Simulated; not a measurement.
Species: C5H6S, charge 0, multiplicity 1. 
Geometry from a B3LYP-D3(BJ)/def2-TZVP optimisation:
```
C
C 1 1.3662
H 2 1.0813 1 122.60
C 2 1.4235 3 123.86 1 -180.00
C 4 1.3624 2 112.59 3 180.00
H 5 1.0773 4 128.40 2 180.00
H 4 1.0805 5 123.44 6 0.00
C 1 1.4943 2 128.32 3 0.00
H 8 1.0901 1 109.71 2 0.00
H 8 1.0923 9 107.92 1 122.06
H 8 1.0923 9 107.92 10 115.88
S 5 1.7219 6 120.34 4 180.00
```
Unstable Hartree-Fock reference: Cc1cccs1.

Wanted: enthalpy of formation at 298 K (from the atomisation energy, B3LYP-D3(BJ)/def2-TZVP harmonic zero-point and thermal terms from the program, and the atoms' enthalpies of formation in the G2/97 table; no spin-orbit terms, and no core term in the frozen-core levels), in kcal/mol. Cores are frozen in the correlated levels unless marked. Open shells are spin-unrestricted. No spin-orbit coupling. Non-relativistic. The coupled-cluster limit lacks core correlation, which all-electron functionals hold. CBS marks a two-point X^-3 extrapolation of the correlation energy; Hartree-Fock from the larger set.

Measured: 20.0 kcal/mol (CRC Handbook, as tabulated in the package chemicals); it holds spin-orbit and relativistic effects, which these rows lack, and core correlation, which the frozen-core levels lack. This is an older compilation, not checked against later work.

```
level                                        program  enthalpy of formation at 298 K (kcal/mol)  error against measurement
------------------------------------  --------------  -----------------------------------------  -------------------------
HF/6-31G                                     unnamed                                      427.0                      407.0
BLYP/def2-TZVPD                              unnamed                                       37.5                       17.5
revPBE-D3(BJ)/def2-TZVPD             unnamed + dftd3                                       12.4                       -7.6
B97M-V/def2-TZVPD                            unnamed                                       14.2                       -5.8
PBE0/def2-SVP                                unnamed                                       -4.1                      -24.1
CAM-B3LYP/def2-TZVPD                         unnamed                                       25.9                        5.9
CCSD(T)/CBS(cc-pV(T+d)Z,cc-pV(Q+d)Z)         unnamed                                       22.9                        2.9
```
